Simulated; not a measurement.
Results of HSE06 (PAW) for fcc Cu.

Slab and bulk are held at their r²SCAN geometry, not relaxed under HSE06. An unreconstructed slab of the (111) face has 6 atoms, two equal faces of 5.540 Å² each and an energy of -39744.0845 eV. A bulk cell of 3 atoms with the same orientation and in-plane k mesh has -19872.4932 eV. Energies are extrapolated to zero smearing.

Settings: plane-wave cutoff 500 eV, 12×12×1 k mesh (along the axes of the cell as run), Fermi–Dirac smearing 0.1 eV, scalar-relativistic PAW data made under PBE.

Worked out: γ = (E_slab − N E_bulk per atom)/2A = [-39744.0845 − 6 × (-19872.4932/3)]/(2 × 5.540) = 0.0814 eV/Å². With 16.022 J/m² per eV/Å² this is 1.30 J/m², or 0.45 eV per surface cell and face.

Note: exact exchange on metals is sensitive to the k mesh and can open a false gap; the run warned that the count of filled bands differs between k points; the run warned that its SCF threshold was loose for the stress; the run warned that its exchange threshold was loose for the stress.
